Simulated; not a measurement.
Job for the program: U-r2SCAN/cc-pVTZ on H2O (SMILES O), a point of a bond scan (R = 0.770 Å).

Input:
```yaml
crystal:
  periodic: [false, false, false]
  atoms:
    - {symbol: O, position_ang: [-0.00055017, 0.11688585, 0.00000000]}
    - {symbol: H, position_ang: [-0.61035518, -0.35353821, 0.00000000]}
    - {symbol: H, position_ang: [0.76720777, -0.46394262, 0.00000000]}
basis:
  gaussian:
    orbitals: cc-pVTZ
hamiltonian:
  xc: {name: r2SCAN}
magnetization: {spin_polarized: true, initial_magnetization: 0}
```

It printed:

```
Functional definition: r2SCAN
[...]
integrals: 0.01 GiB planned
287 factors; their error is unknown
mean field: 0.12 GiB planned
mean field evaluation 1: about -2072.5459 eV, gradient 4.3e1 eV
mean field evaluation 2: about -2066.1492 eV, gradient 6.1e1 eV
mean field evaluation 4: about -2077.9071 eV, gradient 4.5e-1 eV
mean field evaluation 8: about -2077.9040 eV, gradient 1.1e-1 eV
mean field -2077.90402045 eV, -76.3615642975 hartree, gradient 5.0e-5 eV, S^2 0.000000; 0 other end points of the search recorded, 0 dependent functions left out
reference -2077.90402547 eV, -76.3615644819 hartree; 5, 5 occupied and 53, 53 virtual orbitals, 287 factors
Total energy: -2077.90402547 eV, -76.3615644819 hartree
```

Self-consistency was reached.

Cost: very roughly 1.0 core-seconds.
